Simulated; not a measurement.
in.yaml

```yaml
crystal:
  periodic: [false, false, false]
  atoms:
    - {symbol: N, position_ang: [-0.767330, 0.007230, 0.007201]}
    - {symbol: C, position_ang: [0.635942, -0.005992, -0.005968]}
    - {symbol: H, position_ang: [1.018747, -1.037854, -0.004565]}
    - {symbol: H, position_ang: [1.041604, 0.508718, 0.878222]}
    - {symbol: H, position_ang: [1.024810, 0.500066, -0.902610]}
basis:
  gaussian: {orbitals: cc-pVDZ}
total_charge: 1
magnetization: {spin_polarized: true, initial_magnetization: 3}
correlation: {method: ccsd_t, electrons: outside_noble_gas}
accuracy: high
```

```sh
$ dft run in.yaml --threads 1 --pin off --events-out ev --progress --plain --max-ram 2393MiB
```

The program prints:

```
986 factors; integrals over basis functions are off by at most 3.5e-9 eV
mean field evaluation 1: about -2545.1564 eV, gradient 1.6e1 eV
mean field evaluation 2: about -2545.1584 eV, gradient 1.6e1 eV
mean field evaluation 4: about -2547.2330 eV, gradient 2.9e0 eV
mean field evaluation 8: about -2547.3798 eV, gradient 1.6e-1 eV
mean field evaluation 16: about -2546.9084 eV, gradient 5.7e0 eV
mean field evaluation 32: about -2543.9626 eV, gradient 1.1e-3 eV
mean field evaluation 64: about -2543.6212 eV, gradient 6.6e0 eV
mean field -2547.38048505 eV, -93.6145061490 hartree, gradient 1.4e-8 eV, S^2 3.762091; 2 other end points of the search recorded, 0 dependent functions left out
determinant -2547.38048505 eV, -93.6145061490 hartree, with singles and doubles -2553.93785952 eV, -93.8554852161 hartree
determinant -2543.96293627 eV, -93.4889135480 hartree, with singles and doubles -2550.60133694 eV, -93.7328702729 hartree
determinant -2543.96256826 eV, -93.4889000239 hartree, with singles and doubles -2550.60363313 eV, -93.7329546562 hartree
2 core orbitals not correlated: weight in the atoms' cores, before any rotation towards them, 1.000 or more for the frozen orbitals, at most 0.000 for the correlated occupied ones
reference -2547.38048505 eV, -93.6145061490 hartree; 7, 4 occupied and 34, 37 virtual orbitals, 986 factors
second order -5.61443247 eV of doubles, -0.00000000 eV of singles
cycle   1  -6.55730426 eV  change    7.0e-5 eV  update   4.7e-4
cycle   2  -6.55722631 eV  change    7.8e-5 eV  update   2.8e-4
cycle   3  -6.55713307 eV  change    9.3e-5 eV  update   8.3e-5
cycle   4  -6.55716141 eV  change   -2.8e-5 eV  update   4.1e-5
cycle   5  -6.55724180 eV  change   -8.0e-5 eV  update   1.2e-5
cycle   6  -6.55726127 eV  change   -1.9e-5 eV  update   4.8e-6
cycle   7  -6.55725834 eV  change    2.9e-6 eV  update   1.3e-6
cycle   8  -6.55725849 eV  change   -1.5e-7 eV  update   3.2e-7
cycle   9  -6.55725878 eV  change   -2.9e-7 eV  update   1.3e-7
cycle  10  -6.55725881 eV  change   -3.1e-8 eV  update   4.4e-8
cycle  11  -6.55725881 eV  change    1.5e-9 eV  update   2.4e-8
cycle  12  -6.55725862 eV  change    1.9e-7 eV  update   6.0e-8
cycle  13  -6.55725861 eV  change    4.6e-9 eV  update   1.8e-8
cycle  14  -6.55725861 eV  change    1.9e-9 eV  update   5.5e-9
cycle  15  -6.55725861 eV  change  -2.8e-10 eV  update   2.1e-9
cycle  16  -6.55725861 eV  change   3.4e-10 eV  update  8.6e-10
perturbative correction -0.16129746 eV, -0.0059275722 hartree
Total energy: -2554.09904112 eV, -93.8614085306 hartree
```

Ran on 1 thread of Intel Xeon, shared host: 3.4 s wall, 0.19 GiB peak host memory.
